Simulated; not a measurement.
`CCOCN`, relaxed with RKS PBE0-D4/def2-TZVP from a PBE-D4/def2-SVP geometry. The force threshold is 0.005 eV/Å; the program also tests the step.

The species carries charge 0 and has multiplicity 1.

Start:

```xyz
14

C    -1.528   -1.080   -1.158
C    -0.612   -0.838    0.029
O     0.137    0.338   -0.197
C     1.030    0.655    0.871
N     1.772    1.847    0.621
H    -2.128   -2.001   -1.012
H    -0.937   -1.192   -2.089
H    -2.222   -0.227   -1.294
H     0.070   -1.716    0.181
H    -1.211   -0.749    0.973
H     0.448    0.775    1.820
H     1.740   -0.196    1.029
H     1.129    2.636    0.473
H     2.313    1.747   -0.247
```

(1) How much energy does the relaxation release, and in how many steps? (Best estimate.)

(2) Which bonds change most? (An estimate is asked.)

(3) Give the relaxed structure. (Best estimate.)

Results:

(1) The program gave: 0.06 eV, in 4 steps.

(2) The program gave: C4–H11 from 1.120 to 1.099 Å; C4–H12 from 1.120 to 1.099 Å; C2–H10 from 1.121 to 1.102 Å; C2–H9 from 1.121 to 1.102 Å.

(3) The calculation gave: 
```xyz
14

C    -1.519   -1.078   -1.147
C    -0.609   -0.833    0.029
O     0.131    0.340   -0.203
C     1.015    0.645    0.860
N     1.756    1.830    0.614
H    -2.106   -1.986   -0.992
H    -0.938   -1.195   -2.064
H    -2.206   -0.241   -1.282
H     0.072   -1.686    0.173
H    -1.196   -0.731    0.955
H     0.437    0.766    1.787
H     1.712   -0.193    1.003
H     1.139    2.623    0.494
H     2.312    1.740   -0.227
```

Wall time of a run on this molecule (14 atoms): PBE0-D4/def2-TZVP relaxation, 19 s. It ran on 4 threads of Arm Neoverse V1. The host was shared, and the program was a development build.
